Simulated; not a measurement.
**One shape, several levels: quartet PH2**

We compute a comparison of 6 runs (U-revPBE/3-21G, U-wB97M-V/6-31G*, UB2PLYP/6-31G*, UCCSDT(Q)/3-21G, UCCSDT/6-31G*, FCI/3-21G) of quartet PH2. 

The calculation is run with an electronic-structure code.

46 further runs of the same task are left out: 46 set aside as unsound or not needed.

### 1 Starting point

The species is PH2 (3 atoms), meant as a quartet with charge 0. As SMILES of the parent species, `[PH2]`. The shape is that of a GFN2-xTB optimisation. That shape belongs to the parent species and isn't relaxed for this state.

Bond lengths: P1–H2 1.392 Å, P1–H3 1.392 Å. Angles: H2–P1–H3 91.4°.

### 2 A single-point energy at U-revPBE/3-21G (run 1)

Contents of run.yaml:

```yaml
basis:
  gaussian: {orbitals: 3-21G.json}
crystal:
  periodic: [false, false, false]
  atoms:
    - {symbol: P, position_ang: [0.514470, -0.302750, 0.252680]}
    - {symbol: H, position_ang: [0.111510, 1.027360, 0.172420]}
    - {symbol: H, position_ang: [-0.625980, -0.724620, -0.425100]}
magnetization: {spin_polarized: true, initial_magnetization: 3}
hamiltonian: {xc: {name: revPBE}}
accuracy: high
```

The basis set 3-21G is read from a file made from the Basis Set Exchange's data (not shown).

The run is started by

```sh
$ dft run run.yaml --threads 1 --pin off --max-ram 2610MiB --events-out events.jsonl --progress --plain --runs-dir runs
```

The program printed:

```text
Warning: RAYON_NUM_THREADS=1 ignored (pool sized by the plan → 1); use --threads N
Functional definition: revPBE
  name "revPBE"
  parameter kappa = 1.245
  parameter beta = 0.06672455060314922
  exchange = pbe_x(kappa = kappa, mu = beta*pi^2/3)
  correlation = pbe_c(beta = beta)
323 factors; integrals over basis functions are off by at most 2.1e-9 eV
mean field evaluation 1: about -9263.3957 eV, gradient 3.9e0 eV
mean field evaluation 2: about -9263.5127 eV, gradient 1.4e0 eV
mean field evaluation 4: about -9263.5311 eV, gradient 8.5e-2 eV
mean field evaluation 8: about -9263.5240 eV, gradient 7.6e-4 eV
mean field evaluation 16: about -9263.5240 eV, gradient 5.7e-8 eV
mean field -9263.52400099 eV, -340.4282279941 hartree, gradient 5.7e-8 eV, S^2 3.750288; 2 other end points of the search recorded, 0 dependent functions left out
reference -9263.52400337 eV, -340.4282280817 hartree; 10, 7 occupied and 7, 10 virtual orbitals, 323 factors
Total energy: -9263.52400337 eV, -340.4282280817 hartree
```

Run time: 0.85 s. Hardware: 1 thread of Arm Neoverse V1, shared host; peak memory 0.096 GiB.

### 3 A single-point energy at U-wB97M-V/6-31G(d) (spherical functions) (run 2)

Contents of job.yaml:

```yaml
crystal:
  periodic: [false, false, false]
  atoms:
    - {symbol: P, position_ang: [0.514470, -0.302750, 0.252680]}
    - {symbol: H, position_ang: [0.111510, 1.027360, 0.172420]}
    - {symbol: H, position_ang: [-0.625980, -0.724620, -0.425100]}
basis:
  gaussian: {orbitals: 6-31G_st_-spherical.json}
accuracy: high
magnetization: {spin_polarized: true, initial_magnetization: 3}
hamiltonian: {xc: {name: wB97M-V}}
```

The basis set 6-31G* is read from a file made from the Basis Set Exchange's data (not shown).

The run is started by

```sh
$ dft run job.yaml --threads 1 --pin off --max-ram 2610MiB --events-out events.jsonl --progress --plain --runs-dir runs
```

The program printed, cut to the lines that bear on the results:

```text
Warning: RAYON_NUM_THREADS=1 ignored (pool sized by the plan → 1); use --threads N
Functional definition: wB97M-V
  name "wB97M-V"
[...]
  gx(w, u) = 1 - cx + cx01*u + cx10*w
  gss(w, u) = css00 + css04*u^4 + css10*w + css20*w^2 + css43*w^4*u^3
  gos(w, u) = cos00 + cos10*w + (cos20 + cos21*u)*w^2 + (cos60 + cos61*u)*w^6
[...]
      + integral(e_c_pw_mod_opposite_spin*gos(b97_w_opposite, b97_u_opposite)) + vv10(b, c)
381 factors; integrals over basis functions are off by at most 3.4e-9 eV
148 factors; integrals over basis functions are off by at most 2.4e-9 eV
[...]
mean field -9311.81856347 eV, -342.2030204302 hartree, gradient 8.9e-8 eV, S^2 3.750999; 2 other end points of the search recorded, 0 dependent functions left out
reference -9311.81856598 eV, -342.2030205224 hartree; 10, 7 occupied and 12, 15 virtual orbitals, 381 factors
Total energy: -9311.81856598 eV, -342.2030205224 hartree
```

Wall time 14 s (1 thread of Arm Neoverse V1, shared host); peak memory 0.31 GiB.

Runs 3 to 5 aren't shown in full; the table further down has their settings and results.

### 4 The energy at FCI/3-21G (run 6)

Contents of molecule.yaml:

```yaml
crystal:
  periodic: [false, false, false]
  atoms:
    - {symbol: P, position_ang: [0.514470, -0.302750, 0.252680]}
    - {symbol: H, position_ang: [0.111510, 1.027360, 0.172420]}
    - {symbol: H, position_ang: [-0.625980, -0.724620, -0.425100]}
basis:
  gaussian: {orbitals: 3-21G.json}
magnetization: {spin_polarized: true, initial_magnetization: 3}
correlation: {method: fci, frozen_orbitals: {H: 0, P: 5}}
accuracy: high
```

The basis set 3-21G is read from a file made from the Basis Set Exchange's data (not shown).

The run is started by

```sh
$ dft run molecule.yaml --threads 1 --pin off --max-ram 2610MiB --events-out events.jsonl --progress --plain --runs-dir runs
```

The program printed:

```text
Warning: RAYON_NUM_THREADS=1 ignored (pool sized by the plan → 1); use --threads N
Functional definition: HF
  name "HF"
  exchange = exact_x
  correlation = 0
323 factors; integrals over basis functions are off by at most 2.1e-9 eV
mean field evaluation 1: about -9248.3321 eV, gradient 5.8e0 eV
mean field evaluation 2: about -9248.3445 eV, gradient 5.8e0 eV
mean field evaluation 4: about -9248.6837 eV, gradient 5.3e-1 eV
mean field evaluation 8: about -9248.6885 eV, gradient 9.0e-7 eV
mean field evaluation 16: about -9248.6547 eV, gradient 4.9e-1 eV
mean field -9248.68851832 eV, -339.8830340620 hartree, gradient 9.4e-9 eV, S^2 3.752518; 2 other end points of the search recorded, 0 dependent functions left out
5 core orbitals not correlated: weight in the atoms' cores, before any rotation towards them, 1.000 or more for the frozen orbitals, at most 0.000 for the correlated occupied ones
reference -9248.65619392 eV, -339.8818461624 hartree; 5, 2 occupied and 7, 10 virtual orbitals, 323 factors
state -9250.20464267 eV, -339.9387506043 hartree
Total energy: -9250.20464267 eV, -339.9387506043 hartree
```

Run time: 0.44 s. Hardware: 1 thread of Arm Neoverse V1, shared host.

### 5 The series

```
run                                   level  frozen core orbitals  energy (Eh)   ⟨S²⟩  wall time
  1                          U-revPBE/3-21G                     –  -340.428228  3.750     0.85 s
  2  U-wB97M-V/6-31G* (spherical functions)                     –  -342.203021  3.751       14 s
  3    UB2PLYP/6-31G* (spherical functions)                     5  -342.095134  3.753      1.6 s
  4                         UCCSDT(Q)/3-21G                     5  -339.938748  3.753      1.5 s
  5     UCCSDT/6-31G* (spherical functions)                     5  -341.724069  3.756      1.2 s
  6                               FCI/3-21G                     5  -339.938751      –     0.44 s
```

### 6 Outcome

| quantity | value |
| --- | --- |
| run 6: total energy | -339.93875 Eh |
| run 6: correlation energy (5 core orbitals frozen) | -56.9 mEh |

What this shows: Against full CI in this basis: UCCSDT(Q) +0.0 mEh. Totals of different functionals can't be ranked against each other. All runs together took 19 s, the longest 14 s.
